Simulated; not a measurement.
Input file:

```yaml
crystal:
  periodic: [false, false, false]
  atoms:
    - {symbol: B, position_ang: [0.000000, 0.000000, 1.877417]}
    - {symbol: Ga, position_ang: [0.000000, 0.000000, -0.036400]}
    - {symbol: N, position_ang: [0.000000, 0.000000, -1.841017]}
basis:
  gaussian: {orbitals: cc-pVDZ}
total_charge: 1
correlation: {method: fic_mrcisd_q, electrons: outside_noble_gas, active_space: {window: {electrons: 2, orbitals: 2}, states: [{multiplicity: 1, weights: [1, 1]}], root: 5}}
scf: {lower_state_search: light}
```

```sh
$ dft run in.yaml --threads 1 --pin off --events-out ev --progress --plain --max-ram 2393MiB
```

Q: How does this run end?

A: Refused. The input was made wrong on purpose (root beyond the states), so the run isn't a sound calculation of what was asked.
```
Error: the active space averages no state 5, counted from zero
```

Time and hardware: the calculation behind this (3 atoms in its input) lasted 0.03 s of wall time on one thread of Arm Neoverse V1. The host was shared with other jobs. The program was a development build.
